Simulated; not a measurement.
# What a trial cell of Pd₃S relaxes into

These are results of an electronic-structure code, DFT PBE, scalar-relativistic, plane waves, PAW, not measurements. Cutoff 420 eV, Γ-centred k mesh, Gaussian smearing, no spin polarisation in the final step.

The start puts Pd₃S on the ReO3 structure type (Pm-3m, No. 221), with S in place of Re, Pd in place of O, at a guessed volume.

```yaml
crystal:
  lattice:
    - [4.14377, 0.00000, 0.00000]
    - [0.00000, 4.14377, 0.00000]
    - [0.00000, 0.00000, 4.14377]
  atoms:
    - { symbol: Pd, position: [0.50000, 0.00000, 0.00000] }
    - { symbol: Pd, position: [0.00000, 0.50000, 0.00000] }
    - { symbol: Pd, position: [0.00000, 0.00000, 0.50000] }
    - { symbol: S, position: [0.00000, 0.00000, 0.00000] }
```

Cell and atoms relax at zero pressure; the relaxation can't lower the symmetry of the start. After a coarse first stage the cell is made exact in the group found at 0.06 Å.

Formation energies are uncorrected and refer to the elements' standard structures at the same level.

Question: What does it relax into?

Answer: It keeps Pm-3m (No. 221). The result has the ReO3 structure. Conventional cell: a = 4.499 Å. Around Pd lie 2 S at 2.25 Å; S is coordinated by 6 Pd at 2.25 Å.

```xyz
4
Lattice="4.4990 0.0000 0.0000 0.0000 4.4990 0.0000 0.0000 0.0000 4.4990" Properties=species:S:1:pos:R:3 pbc="T T T"
Pd    2.2495    0.0000    0.0000
Pd    0.0000    2.2495    0.0000
Pd    0.0000    0.0000    2.2495
S     0.0000    0.0000    0.0000
```

Question: What are its volume, energy, density and gap?

Answer: The volume per atom is 22.77 Å³, the density is 6.41 g/cm³ and the energy over the elements is 0.17 eV/atom. The gap on the 10×10×10 mesh is 0 eV (a metal).

The final run used a 10×10×10 mesh on its 4-atom cell and 0.10 eV smearing. For metals, differences of a few meV/atom aren't resolved. A structure relaxed within its symmetry needn't be a true minimum.

Cost: 3 runs of about 0.53 core-minutes in all, on Arm Neoverse V2 (shared hosts).